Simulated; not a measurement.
Input file for the program: R-RI-MP2/aug-cc-pV(Q+d)Z on H2S (SMILES S). Files ending in .json are basis or fitting sets from the Basis Set Exchange.

Input:
```yaml
crystal:
  periodic: [false, false, false]
  atoms:
    - {symbol: S, position_ang: [0.14783482, 0.12317471, -0.19878010]}
    - {symbol: H, position_ang: [0.90338942, 0.48977931, 0.84802223]}
    - {symbol: H, position_ang: [-0.29284410, -0.97515933, 0.43460213]}
basis:
  gaussian:
    orbitals: aug-cc-pV_Q+d_Z.json
    fitting: {mean_field: def2-universal-JKFIT, correlation: aug-cc-pVQZ-RIFIT.json}
magnetization: {spin_polarized: false}
correlation: {method: mp2, electrons: outside_noble_gas}
scf: {lower_state_search: off}
```

It printed:

```
WARN dft: RAYON_NUM_THREADS=1 ignored (pool sized by the plan → 1); use --threads N
Functional definition: HF
these checks for a lower state are left out or cut short: stability, starts, cluster_reference, orbital_swaps, neighbouring_geometries, increment
integrals: 0.07 GiB planned
164 factors; integrals over basis functions are off by at most 5.6e0 eV
354 factors; integrals over basis functions are off by at most 6.3e-1 eV
mean field: 0.21 GiB planned
mean field evaluation 1: about -10849.1228 eV, gradient 1.1e1 eV
mean field evaluation 2: about -10849.6241 eV, gradient 4.2e0 eV
mean field evaluation 4: about -10849.7005 eV, gradient 3.4e-1 eV
mean field evaluation 8: about -10849.7015 eV, gradient 1.3e-6 eV
mean field -10849.70152593 eV, -398.7191768859 hartree, gradient 1.3e-6 eV, S^2 0.000000; 0 other end points of the search recorded, 0 dependent functions left out
5 core orbitals not correlated
reference -10849.70152593 eV, -398.7191768859 hartree; 4, 4 occupied and 172, 172 virtual orbitals, 354 factors
second order -5.67514914 eV of doubles, -0.00000000 eV of singles
Total energy: -10855.37667507 eV, -398.9277347701 hartree
Checks for a lower state left out: stability, starts, cluster_reference, orbital_swaps, neighbouring_geometries, increment
```

The run converged.

Cost: roughly 0.3 core-seconds.
